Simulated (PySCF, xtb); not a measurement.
One start, two levels: hydrogen peroxide (intended: SMILES OO), all coordinates scaled by 0.88.

```xyz
4

O      0.1257    -0.2217     0.5714
O     -0.1477     0.2253    -0.5650
H     -0.0261    -1.0529     0.4765
H      0.0481     1.0493    -0.4829
```
Charge 0, spin multiplicity 1.

With GFN2-xTB in xtb the first stationary point (minimum) lies 37.9 kcal/mol below the start; the intended bonds are there; point group C2h.

What does B3LYP-D3(BJ)/def2-SVP, restricted, density fitting (PySCF 2.14.0) give from the same start?

The same connectivity: the first stationary point (minimum) lies 41.0 kcal/mol below the start; the intended bonds are there; point group C2.
Distances (Å): O1–O2 1.442, O1–H3 0.971, O2–H4 0.971; angles (°): O2–O1–H3 100.4, O1–O2–H4 100.4.  Bonds are judged by distance (1.2 times the sum of covalent radii, 1.32 for bridging hydrogen, 1.5 where pieces are held stiffly; atoms across a flat four-ring of two O, N, S or halogen bridges, and doubly bridged s-block atoms, are not joined).
